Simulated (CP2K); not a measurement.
# C2H6Si (SMILES CC[SiH]) at B3LYP/6-31G(d) (spherical functions)

Aim: the vertical singlet–triplet gap of C2H6Si at B3LYP/6-31G* (spherical functions), from 2 runs. 

Program for the calculation: CP2K 2026.2.

2 further runs of the same task are left out: 2 set aside as unsound or not needed. Runs told in other sessions of the task aren't counted.

## 1. The molecule

C2H6Si: 9 atoms, total charge 0, spin state singlet. As SMILES, `CC[SiH]`. The coordinates come from a PBE0-D4/def2-TZVP relaxation. This is one conformer, not always the lowest.

Bond lengths: C1–C2 1.523 Å, C2–Si3 1.891 Å, C1–H4 1.094 Å, C1–H5 1.093 Å, C1–H6 1.092 Å, C2–H7 1.095 Å, C2–H8 1.111 Å, Si3–H9 1.532 Å. Some angles: C1–C2–Si3 121.0°, C1–C2–H7 111.7°, C1–C2–H8 109.8°, Si3–C2–H7 110.3°, Si3–C2–H8 97.9°, C2–C1–H4 112.0°, C2–C1–H5 111.1°, C2–C1–H6 111.0°, C2–Si3–H9 94.7°, H7–C2–H8 104.1°.

## 2. A single-point energy at B3LYP/6-31G(d) (spherical functions)

The input, job.inp:

```
&GLOBAL
  PROJECT_NAME job
  RUN_TYPE ENERGY
  PRINT_LEVEL MEDIUM
&END GLOBAL
&FORCE_EVAL
  METHOD QUICKSTEP
  &DFT
    BASIS_SET_FILE_NAME ./6_31gs.basis
    POTENTIAL_FILE_NAME POTENTIAL
    # Quickstep
    &QS
      METHOD GAPW
      EPS_DEFAULT 1.0E-10
    &END QS
    &MGRID
      CUTOFF 280
      REL_CUTOFF 50
      NGRIDS 4
    &END MGRID
    &POISSON
      PERIODIC NONE
      POISSON_SOLVER MULTIPOLE
    &END POISSON
    &SCF
      SCF_GUESS ATOMIC
      EPS_SCF 1.0E-07
      MAX_SCF 150
      ADDED_MOS 10
      &DIAGONALIZATION
        ALGORITHM STANDARD
      &END DIAGONALIZATION
      &MIXING
        METHOD DIRECT_P_MIXING
        ALPHA 0.4
      &END MIXING
    &END SCF
    # functional
    &XC
      &XC_FUNCTIONAL
        &HYB_GGA_XC_B3LYP
        &END HYB_GGA_XC_B3LYP
      &END XC_FUNCTIONAL
      # exact exchange
      &HF
        FRACTION 0.2
        &SCREENING
          EPS_SCHWARZ 1.0E-10
        &END SCREENING
        &MEMORY
          MAX_MEMORY 1050
        &END MEMORY
      &END HF
    &END XC
    &PRINT
      &MOMENTS
        PERIODIC F
        REFERENCE COM
        MAX_MOMENT 1
      &END MOMENTS
      &MO ON
        ENERGIES T
        OCCUPATION_NUMBERS T
        NDIGITS 6
        &EACH
          QS_SCF 0
        &END EACH
        ADD_LAST NUMERIC
      &END MO
      &LOWDIN ON
      &END LOWDIN
      &HIRSHFELD OFF
      &END HIRSHFELD
    &END PRINT
  &END DFT
  &SUBSYS
    &CELL
      ABC 9.7 9.9 10.6
      PERIODIC NONE
    &END CELL
    &COORD
      UNIT bohr
      C     -1.1217414     0.9365483    -1.0633489
      C      0.8001100    -1.0654276    -0.3002775
      Si     2.7875350    -0.6778448     2.6431599
      H     -2.2844899     0.3271116    -2.6601675
      H     -0.1851932     2.6890803    -1.6261093
      H     -2.3780314     1.3914053     0.5092812
      H      1.9861022    -1.6342352    -1.8978519
      H     -0.1946418    -2.8302428     0.2520895
      H      0.7579691     0.7759215     4.1107212
    &END COORD
    &TOPOLOGY
      &CENTER_COORDINATES
      &END CENTER_COORDINATES
    &END TOPOLOGY
    &KIND C
      BASIS_SET 6-31Gs
      POTENTIAL ALL
      LEBEDEV_GRID 194
      RADIAL_GRID 100
    &END KIND
    &KIND Si
      BASIS_SET 6-31Gs
      POTENTIAL ALL
      LEBEDEV_GRID 194
      RADIAL_GRID 100
    &END KIND
    &KIND H
      BASIS_SET 6-31Gs
      POTENTIAL ALL
      LEBEDEV_GRID 194
      RADIAL_GRID 100
    &END KIND
  &END SUBSYS
&END FORCE_EVAL
```

Launch:

```bash
$ OMP_NUM_THREADS=1 cp2k.psmp -i job.inp > job.out 2>&1
```

The program printed (excerpt; [...] marks lines left out):

```text
CP2K| version string:                                       CP2K version 2026.2
[...]
 GLOBAL| Method name                                                        CP2K
[...]
 GLOBAL| Run type                                                         ENERGY
[...]
 DFT| Spin restricted Kohn-Sham (RKS) calculation                            RKS
 DFT| Multiplicity                                                             1
[...]
 DFT| Charge                                                                   0
[...]
 FUNCTIONAL| HYB_GGA_XC_B3LYP:
[...]
 QS| Method:                                                                GAPW
[...]
 QS| Density cutoff [a.u.]:                                                140.0
[...]
 QS| Relative density cutoff [a.u.]:                                        25.0
[...]
                             - Atoms:                                          9
[...]
                             - Spherical basis functions:                     58
[...]
 Number of electrons:                                                         32
[...]
     1 P_Mix/Diag. 0.40E+00   12.6     0.44498271      -369.5494177681 -3.70E+02
[...]
    14 DIIS/Diag.  0.14E-06    2.9     0.00000007      -369.2476019416 -9.09E-13
  *** SCF run converged in    14 steps ***
[...]
  Overlap energy of the core charge distribution:               0.00000379871242
  Self energy of the core charge distribution:               -192.34874423604634
  Core Hamiltonian energy:                                   -173.44285618692251
  Hartree energy:                                              61.34371848259360
  Exchange-correlation energy:                                 -9.51240669262564
  Hartree-Fock Exchange energy:                                -6.56415069781506
[...]
                     Mulliken Population Analysis
 #  Atom  Element  Kind  Atomic population                           Net charge
       1     C        1          6.425158                             -0.425158
       2     C        1          6.497274                             -0.497274
       3     Si       2         13.728130                              0.271870
       4     H        3          0.853007                              0.146993
       5     H        3          0.853679                              0.146321
       6     H        3          0.842782                              0.157218
       7     H        3          0.836210                              0.163790
       8     H        3          0.844196                              0.155804
       9     H        3          1.119565                             -0.119565
 # Total charge                             32.000000                  0.000000
[...]
  Dipole moment [Debye]
    X= -0.9903682E+00 Y=  0.4061823E-01 Z= -0.9647962E+00  Total=      1.3832247
 ENERGY| Total FORCE_EVAL ( QS ) energy [hartree]           -369.247601941639459
[...]
```

Run time: 59 s. Hardware: 1 thread of Intel Xeon Platinum 8259CL at 2.50GHz (Skylake/Cascade Lake), shared host; peak memory 0.61 GiB.

## 3. The triplet

The input, molecule.inp:

```
&GLOBAL
  PROJECT molecule
  RUN_TYPE ENERGY
  PRINT_LEVEL MEDIUM
&END GLOBAL

&FORCE_EVAL
  METHOD QUICKSTEP
  &DFT
    BASIS_SET_FILE_NAME ./6_31gs.basis
    POTENTIAL_FILE_NAME POTENTIAL
    MULTIPLICITY 3
    LSD T
    &QS
      METHOD GAPW
      EPS_DEFAULT 1.0E-10
    &END QS
    &MGRID
      CUTOFF 280
      REL_CUTOFF 50
      NGRIDS 4
    &END MGRID
    &POISSON
      PERIODIC NONE
      POISSON_SOLVER MULTIPOLE
    &END POISSON
    &SCF
      SCF_GUESS ATOMIC
      EPS_SCF 1.0E-07
      MAX_SCF 80
      ADDED_MOS 5
      &DIAGONALIZATION
        ALGORITHM STANDARD
      &END DIAGONALIZATION
      &MIXING
        METHOD DIRECT_P_MIXING
        ALPHA 0.4
      &END MIXING
    &END SCF
    &XC
      &XC_FUNCTIONAL
        &HYB_GGA_XC_B3LYP
        &END HYB_GGA_XC_B3LYP
      &END XC_FUNCTIONAL
      &HF
        FRACTION 0.2
        &SCREENING
          EPS_SCHWARZ 1.0E-10
        &END SCREENING
        &MEMORY
          MAX_MEMORY 1050
        &END MEMORY
      &END HF
    &END XC
    &PRINT
      &MOMENTS
        PERIODIC F
        REFERENCE COM
        MAX_MOMENT 1
      &END MOMENTS
      &MO ON
        ENERGIES T
        OCCUPATION_NUMBERS T
        NDIGITS 6
        &EACH
          QS_SCF 0
        &END EACH
        ADD_LAST NUMERIC
      &END MO
      &LOWDIN ON
      &END LOWDIN
      &HIRSHFELD OFF
      &END HIRSHFELD
    &END PRINT
  &END DFT
  &SUBSYS
    &CELL
      ABC 9.7 9.9 10.6
      PERIODIC NONE
    &END CELL
    &COORD
      C      4.148050     5.482950     4.353500
      C      5.165050     4.423550     4.757300
      Si     6.216750     4.628650     6.314900
      H      3.532750     5.160450     3.508500
      H      4.643650     6.410350     4.055700
      H      3.483250     5.723650     5.185700
      H      5.792650     4.122550     3.911900
      H      4.638650     3.489650     5.049600
      H      5.142750     5.397950     7.091500
    &END COORD
    &KIND C
      BASIS_SET 6-31Gs
      POTENTIAL ALL
      LEBEDEV_GRID 194
      RADIAL_GRID 100
    &END KIND
    &KIND Si
      BASIS_SET 6-31Gs
      POTENTIAL ALL
      LEBEDEV_GRID 194
      RADIAL_GRID 100
    &END KIND
    &KIND H
      BASIS_SET 6-31Gs
      POTENTIAL ALL
      LEBEDEV_GRID 194
      RADIAL_GRID 100
    &END KIND
  &END SUBSYS
&END FORCE_EVAL
```

Launch:

```bash
$ OMP_NUM_THREADS=1 cp2k.psmp -i molecule.inp -o molecule.out
```

The program printed (excerpt; [...] marks lines left out):

```text
CP2K| version string:                                       CP2K version 2026.2
[...]
 GLOBAL| Method name                                                        CP2K
[...]
 GLOBAL| Run type                                                         ENERGY
[...]
 DFT| Spin unrestricted (spin-polarized) Kohn-Sham calculation               UKS
 DFT| Multiplicity                                                             3
[...]
 DFT| Charge                                                                   0
[...]
 FUNCTIONAL| HYB_GGA_XC_B3LYP:
[...]
 QS| Method:                                                                GAPW
[...]
 QS| Density cutoff [a.u.]:                                                140.0
[...]
 QS| Relative density cutoff [a.u.]:                                        25.0
[...]
                             - Atoms:                                          9
[...]
                             - Spherical basis functions:                     58
[...]
 Number of electrons:                                                         17
[...]
     1 P_Mix/Diag. 0.40E+00   11.3     0.23799480      -369.5927061520 -3.70E+02
[...]
    19 DIIS/Diag.  0.10E-06    7.9     0.00000008      -369.1978361003 -2.27E-13
  *** SCF run converged in    19 steps ***
[...]
  Overlap energy of the core charge distribution:               0.00000379871215
  Self energy of the core charge distribution:               -192.34874423604634
  Core Hamiltonian energy:                                   -173.44348649317641
  Hartree energy:                                              61.36971892377953
  Exchange-correlation energy:                                 -9.49105621280172
  Hartree-Fock Exchange energy:                                -6.56614740856976
[...]
  Ideal and single determinant S**2 :                    2.000000       2.001505
[...]
  Dipole moment [Debye]
    X= -0.2987485E+00 Y= -0.4296667E+00 Z= -0.9210920E+00  Total=      1.0593746
 ENERGY| Total FORCE_EVAL ( QS ) energy [hartree]           -369.197836100349491
[...]
```

Run time: 2.1 min. Hardware: 1 thread of Intel Xeon Platinum 8259CL at 2.50GHz (Skylake/Cascade Lake), shared host; peak memory 0.73 GiB.

## 4. What came out

At B3LYP/6-31G* (spherical functions):

```
                                        quantity          value
                           singlet: total energy  -369.24760 Eh
                          singlet: dipole moment         1.38 D
                            singlet: HOMO energy       -5.92 eV
                            singlet: LUMO energy       -2.55 eV
                          singlet: HOMO–LUMO gap        3.37 eV
                           triplet: total energy  -369.19784 Eh
                          triplet: dipole moment         1.06 D
     triplet: HOMO energy (highest over α and β)       -4.60 eV
      triplet: LUMO energy (lowest over α and β)       -3.93 eV
                                   triplet: ⟨S²⟩          2.002
vertical energy of the triplet above the singlet       1.354 eV
```

What this shows: At this shape the triplet lies 1.35 eV (31 kcal/mol) above the singlet.
